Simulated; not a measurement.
**What each rung costs, and what it gives**

The pair of CO2 (SMILES O=C=O, atoms 1–3) and CO2 (SMILES O=C=O, atoms 4–6), both closed shells, in one local arrangement (a lower one may exist), relaxed at PBE0-D4/def2-TZVP:

O1  (-0.857, -0.113, -2.470)
C2  (0.085, 0.015, -1.814)
O3  (1.034, 0.143, -1.162)
O4  (0.857, 0.111, 2.471)
C5  (-0.085, -0.015, 1.814)
O6  (-1.033, -0.141, 1.161)
(Å)

Interaction energies are counterpoise-corrected; the time is that of the whole pair.

Program: an electronic-structure code. Basis: as named in each row. Cores are frozen in the correlated methods. B3LYP uses VWN-RPA correlation. Extrapolation: Hartree–Fock as exp(−7.88 √X), correlation as X^−2.97.

Times are rough, for one single point on 4 threads of a shared host (Arm Neoverse V1).

The estimate by CCSD(T) at an estimated basis limit (MP2 extrapolated from triple and quadruple zeta, plus CCSD(T) − MP2 in triple zeta) is -5.7 kJ/mol.

```json
{"method": "HF", "basis": "STO-3G", "time (s)": "under 1", "interaction energy (kJ/mol)": "-1.6", "method less estimate": "4.1"}
{"method": "PBE-D4", "basis": "STO-3G", "time (s)": "under 1", "interaction energy (kJ/mol)": "-4.2", "method less estimate": "1.5"}
{"method": "SPW92", "basis": "def2-SVP", "time (s)": "under 1", "interaction energy (kJ/mol)": "-7.0", "method less estimate": "-1.4"}
{"method": "PBE-D4", "basis": "def2-SVP", "time (s)": "under 1", "interaction energy (kJ/mol)": "-5.8", "method less estimate": "-0.1"}
{"method": "B3LYP-D4", "basis": "6-31G", "time (s)": "under 1", "interaction energy (kJ/mol)": "-7.7", "method less estimate": "-2.1"}
{"method": "PBE0-D4", "basis": "def2-SVP", "time (s)": "under 1", "interaction energy (kJ/mol)": "-5.9", "method less estimate": "-0.3"}
{"method": "PBE-D4", "basis": "def2-TZVPPD", "time (s)": "2", "interaction energy (kJ/mol)": "-5.8", "method less estimate": "-0.1"}
{"method": "revPBE-D4", "basis": "def2-TZVPPD", "time (s)": "2", "interaction energy (kJ/mol)": "-5.6", "method less estimate": "0.0"}
{"method": "BLYP-D4", "basis": "def2-TZVPPD", "time (s)": "2", "interaction energy (kJ/mol)": "-5.5", "method less estimate": "0.1"}
{"method": "wB97M-V", "basis": "def2-SVP", "time (s)": "2", "interaction energy (kJ/mol)": "-6.0", "method less estimate": "-0.3"}
{"method": "PBE0-D4", "basis": "def2-TZVPPD", "time (s)": "2", "interaction energy (kJ/mol)": "-5.6", "method less estimate": "0.0"}
{"method": "B3LYP-D4", "basis": "def2-TZVPPD", "time (s)": "2", "interaction energy (kJ/mol)": "-6.0", "method less estimate": "-0.4"}
{"method": "HSE06-D4", "basis": "def2-TZVPPD", "time (s)": "2", "interaction energy (kJ/mol)": "-5.6", "method less estimate": "0.1"}
{"method": "CCSD(T)", "basis": "def2-SVP", "time (s)": "2", "interaction energy (kJ/mol)": "-3.0", "method less estimate": "2.6"}
{"method": "r2SCAN-D4", "basis": "def2-TZVPPD", "time (s)": "3", "interaction energy (kJ/mol)": "-6.1", "method less estimate": "-0.4"}
{"method": "B2PLYP", "basis": "def2-TZVPPD", "time (s)": "4", "interaction energy (kJ/mol)": "-2.9", "method less estimate": "2.8"}
{"method": "wB97X-V", "basis": "def2-TZVPPD", "time (s)": "5", "interaction energy (kJ/mol)": "-5.9", "method less estimate": "-0.2"}
{"method": "B97M-V", "basis": "def2-TZVPPD", "time (s)": "6", "interaction energy (kJ/mol)": "-5.4", "method less estimate": "0.2"}
{"method": "wB97M-V", "basis": "def2-TZVPPD", "time (s)": "6", "interaction energy (kJ/mol)": "-5.7", "method less estimate": "-0.1"}
{"method": "MP2", "basis": "def2-QZVPPD", "time (s)": "11", "interaction energy (kJ/mol)": "-5.2", "method less estimate": "0.5"}
{"method": "CCSD(T)", "basis": "def2-TZVPPD", "time (s)": "130", "interaction energy (kJ/mol)": "-5.0", "method less estimate": "0.6"}
```

No T1 diagnostic of these runs exceeds 0.019.
